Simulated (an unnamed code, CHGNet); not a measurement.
For SrMoO₄ (I4₁/a, No. 88), the machine-learned potential CHGNet 0.3.0 (trained on PBE and PBE+U data) gives:

* **lattice constant a**: 5.488 Å
* **lattice parameter c**: 12.155 Å

Q: What does r²SCAN+rVV10 (PAW; the unnamed code) give for the same quantities?

A: 
- lattice constant a: 5.384 Å (falls by 1.9 %)
- lattice parameter c: 11.894 Å (drops by 2.1 %)

Changes are worked out from the printed values.

Unless a cell is named, each level is at its own relaxed cell (CHGNet 0.3.0 15.26, r²SCAN+rVV10 14.37 Å³/atom).

The unnamed code's density-functional and Hartree–Fock values are scalar-relativistic unless marked +SOC, with PAW data made under PBE.
